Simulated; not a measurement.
Setting up [CF3]− in the program

The species is [CF3]− (4 atoms), meant as a singlet with charge -1.

```xyz
4

F     4.4444   -0.4923   -0.1659
C     3.7188   -0.9378   -1.3021
F     3.1431   -2.1252   -0.7777
F     4.7766   -1.4936   -2.0685
```

Settings wanted:

```yaml
basis_set: def2-SVP
core_potential: none
integral_approximation: automatic
task: energy
method: DFT
functional: revPBE0
dispersion: D3(BJ)
reference: RKS
accuracy: medium
```

Task: Write the input and the command.

Result: This one ran through:

molecule.yaml:
```yaml
crystal:
  periodic: [false, false, false]
  atoms:
    - {symbol: F, position_ang: [4.444350, -0.492290, -0.165870]}
    - {symbol: C, position_ang: [3.718760, -0.937840, -1.302080]}
    - {symbol: F, position_ang: [3.143060, -2.125160, -0.777720]}
    - {symbol: F, position_ang: [4.776630, -1.493650, -2.068490]}
basis:
  gaussian:
    orbitals: def2-SVP
total_charge: -1
hamiltonian:
  xc: {name: revPBE0}
  dispersion: d3bj
```

```bash
$ dft run molecule.yaml --threads 1 --pin off --max-ram 2610MiB --events-out events.jsonl --progress --plain --runs-dir runs
```

Calculated total energy: -337.16865 Eh. Without diffuse functions such a state is poorly described.

Timing: the run behind this (4 atoms in its input) needed 2 s on one thread of Intel Xeon at 2.5 GHz (Skylake/Cascade Lake). The host was shared, so the time is rough. The program was a development build.
